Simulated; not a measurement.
fcc Al, treated with PBE (PAW).

Settings: plane-wave cutoff 500 eV, 14×10×1 k mesh (along the axes of the cell as run), Fermi–Dirac smearing 0.1 eV, scalar-relativistic PAW data made under PBE.

Problem. Predict the surface energy of the (310) face and work function of the (310) face.

Solution. 
* **surface energy of the (310) face**: 1.02 J/m²
* **work function of the (310) face**: 4.20 eV

The slab of 20 atoms is relaxed and unreconstructed.

The computed numbers hold no vibrational or temperature effects.
